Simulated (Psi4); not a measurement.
# C3H6O (SMILES C1COC1) at MP2/6-311+G(d,p) (sweep point 8)

Aim: the vertical singlet–triplet gap of C3H6O at MP2/6-311+G** (sweep point 8), from 2 runs. 

The results are computed with Psi4 1.11.

2 further runs of the same task are left out: 2 set aside as unsound or not needed.

### Step 1. The system as given

C3H6O has 10 atoms, charge 0, and is taken as a singlet. SMILES: `C1COC1`. Geometry: relaxed at PBE0-D4/def2-TZVP.

Bond lengths: C1–C2 1.532 Å, C2–O3 1.434 Å, C1–C4 1.532 Å, O3–C4 1.434 Å, C1–H5 1.089 Å, C1–H6 1.089 Å, C2–H7 1.095 Å, C2–H8 1.095 Å, C4–H9 1.095 Å, C4–H10 1.095 Å. Some angles: C1–C2–O3 91.9°, C2–C1–C4 84.4°, C2–O3–C4 91.7°, C1–C4–O3 91.9°, C1–C2–H7 115.7°, C1–C2–H8 115.8°, O3–C2–H7 111.7°, O3–C2–H8 111.8°, C2–C1–H5 115.3°, C2–C1–H6 115.5°.

### Step 2. A single-point energy at MP2/6-311+G(d,p) (sweep point 8)

job.in reads:

```
memory 1600 mb

molecule {
  0 1
  C     -0.599130     0.517750    -0.075190
  C     -0.419380    -0.997090     0.061270
  O      1.008280    -0.871970     0.109830
  C      0.930030     0.555770     0.001820
  H     -1.025190     0.851830    -1.020120
  H     -1.121860     1.003500     0.747450
  H     -0.819130    -1.441330     0.978800
  H     -0.745780    -1.595590    -0.795340
  H      1.348230     1.052830     0.883310
  H      1.443940     0.924300    -0.891830
  units angstrom
  symmetry c1
}

set {
  basis           6-311+G**
  puream          true
  scf_type        pk
  num_frozen_docc 4
  mp2_type        conv
}

e_tot, wfn = energy('mp2', return_wfn=True)
```

Launch:

```sh
$ psi4 -i job.in -o job.out -n 1
```

job.out:

```text
[...]
  Running in c1 symmetry.
[...]
  Nuclear repulsion =  128.774432063293631
[...]
  Multiplicity = 1
[...]
  Nalpha       = 16
  Nbeta        = 16
[...]
    Number of basis functions: 124
[...]
   @RHF iter   1:  -191.84800249334018   -3.11343e-01   3.58721e-03 ADIIS/DIIS
[...]
   @RHF iter  11:  -191.96160445815065   -8.38440e-12   3.73510e-09 DIIS
[...]
    Orbital Energies [Eh]
    ---------------------
    Doubly Occupied:
       1A    -20.545023     2A    -11.278294     3A    -11.278292
       4A    -11.231195     5A     -1.383763     6A     -1.015743
       7A     -0.935778     8A     -0.771580     9A     -0.689035
      10A     -0.672654    11A     -0.597308    12A     -0.563160
      13A     -0.539576    14A     -0.470005    15A     -0.463006
      16A     -0.409892
[...]
  @RHF Final Energy:  -191.96160445815065
   => Energetics <=
    Nuclear Repulsion Energy =            128.7744320632936308
    One-Electron Energy =                -515.7834655132768376
    Two-Electron Energy =                 195.0474289918325894
    Total Energy =                       -191.9616044581506458
[...]
 Multipole Moments:
 ------------------------------------------------------------------------------------
     Multipole            Electronic (a.u.)      Nuclear  (a.u.)        Total (a.u.)
 ------------------------------------------------------------------------------------
 L = 1.  Multiply by 2.5417464519 to convert [e a0] to [Debye]
 Dipole X            :          1.5396900           -2.2287680           -0.6890781
 Dipole Y            :         -1.3316667            1.9276437            0.5959771
 Dipole Z            :          0.1639531           -0.2378433           -0.0738902
 Magnitude           :                                                    0.9140443
[...]
	SCS-MP2 Total Energy (a.u.)        :  -192.59659925222610
	SOS-MP2 Total Energy (a.u.)        :  -192.54497536258384
	SCSN-MP2 Total Energy (a.u.)       :  -192.23417859546180
[...]
	SOS-PI-MP2 Total Energy (a.u.)     :  -192.64220384665606
[...]
	MP2 Total Energy (a.u.)            :  -192.60261854743845
[...]
```

Run time: 16 s. Hardware: 1 thread of Intel Xeon at 2.70GHz, shared host; peak memory 1 GiB.

### Step 3. The triplet, same level

c3h6o.inp reads:

```
memory 1600 MB

molecule molecule1 {
  0 3
  C     -0.599130     0.517750    -0.075190
  C     -0.419380    -0.997090     0.061270
  O      1.008280    -0.871970     0.109830
  C      0.930030     0.555770     0.001820
  H     -1.025190     0.851830    -1.020120
  H     -1.121860     1.003500     0.747450
  H     -0.819130    -1.441330     0.978800
  H     -0.745780    -1.595590    -0.795340
  H      1.348230     1.052830     0.883310
  H      1.443940     0.924300    -0.891830
  units angstrom
  symmetry c1
}

set globals {
  basis           6-311+G**
  reference       uhf
  puream          true
  scf_type        pk
  num_frozen_docc 4
  mp2_type        conv
  maxiter         100
}

energy_value = energy('mp2')
```

Launch:

```sh
$ psi4 -i c3h6o.inp -o c3h6o.out -n 1
```

c3h6o.out:

```text
[...]
  Running in c1 symmetry.
[...]
  Nuclear repulsion =  128.774432063293631
[...]
  Multiplicity = 3
[...]
  Nalpha       = 17
  Nbeta        = 15
[...]
    Number of basis functions: 124
[...]
   @UHF iter   1:  -191.51602177167450    2.06373e-02   3.57464e-03 DIIS/ADIIS
[...]
   @UHF iter  25:  -191.73552630715290   -1.81046e-11   4.86929e-09 DIIS
[...]
   @S^2 Observed:                2.013020210E+00
[...]
    Orbital Energies [Eh]
    ---------------------
    Alpha Occupied:
       1A    -20.799974     2A    -11.351991     3A    -11.351978
       4A    -11.284060     5A     -1.613948     6A     -1.110963
       7A     -1.038941     8A     -0.869022     9A     -0.849248
      10A     -0.802607    11A     -0.754798    12A     -0.666630
      13A     -0.637596    14A     -0.589257    15A     -0.538278
      16A     -0.537769    17A     -0.092560
    Alpha Virtual:
      18A      0.052980    19A      0.058044    20A      0.061739
      21A      0.092575    22A      0.100312    23A      0.109653
      24A      0.110080    25A      0.113385    26A      0.151231
[...]
  @UHF Final Energy:  -191.73552630715290
   => Energetics <=
    Nuclear Repulsion Energy =            128.7744320632936308
    One-Electron Energy =                -512.4769993115928628
    Two-Electron Energy =                 191.9670409411463652
    Total Energy =                       -191.7355263071528952
  UHF NO Occupations:
  HONO-2 :   15  A 1.9977956
  HONO-1 :   16  A 1.0000000
[...]
 Multipole Moments:
 ------------------------------------------------------------------------------------
     Multipole            Electronic (a.u.)      Nuclear  (a.u.)        Total (a.u.)
 ------------------------------------------------------------------------------------
 L = 1.  Multiply by 2.5417464519 to convert [e a0] to [Debye]
 Dipole X            :          0.5133377           -2.2287680           -1.7154303
 Dipole Y            :         -0.4453030            1.9276437            1.4823407
 Dipole Z            :          0.0198952           -0.2378433           -0.2179482
 Magnitude           :                                                    2.2776164
[...]
	SCS-MP2 Total Energy (a.u.)        :  -192.33530565188042
	SOS-MP2 Total Energy (a.u.)        :  -192.28545918394852
	SCSN-MP2 Total Energy (a.u.)       :  -191.99871565783329
[...]
	SOS-PI-MP2 Total Energy (a.u.)     :  -192.37711466341446
[...]
	MP2 Total Energy (a.u.)            :  -192.34334310827825
[...]
```

It took 23 s on 1 thread of Intel Xeon at 2.70GHz, shared host; peak memory 1 GiB.

### Step 4. Results

Level: MP2/6-311+G** (sweep point 8), 4 core orbitals frozen.

| quantity | value |
| --- | --- |
| singlet: total energy | -192.60262 Eh |
| singlet: HOMO energy (Hartree–Fock orbitals) | -11.15 eV |
| singlet: LUMO energy (Hartree–Fock orbitals) | 2.00 eV |
| singlet: HOMO–LUMO gap (Hartree–Fock orbitals) | 13.16 eV |
| singlet: correlation energy (4 core orbitals frozen) | -641.0 mEh |
| triplet: total energy | -192.34334 Eh |
| triplet: HOMO energy (Hartree–Fock orbitals) (highest over α and β) | -2.52 eV |
| triplet: LUMO energy (Hartree–Fock orbitals) (lowest over α and β) | -0.59 eV |
| triplet: correlation energy (4 core orbitals frozen) | -607.8 mEh |
| triplet: ⟨S²⟩ of the reference determinant | 2.013 |
| vertical energy of the triplet above the singlet | 7.055 eV |

What this shows: At this shape the triplet lies 7.06 eV (163 kcal/mol) above the singlet.
